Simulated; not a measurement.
**hcp Zn: surface energy of the (11-20) face by level of theory**

No measured value is used here.

```csv
level (code),value (J/m²)
LDA,1.33
PBE,0.93
PBEsol,1.20
```

Computed faces are unreconstructed. Each level is taken at its own relaxed cell. The program's density-functional and Hartree–Fock values are scalar-relativistic unless marked +SOC, with PAW data made under PBE.

The program is a quantum-chemistry and plane-wave code.
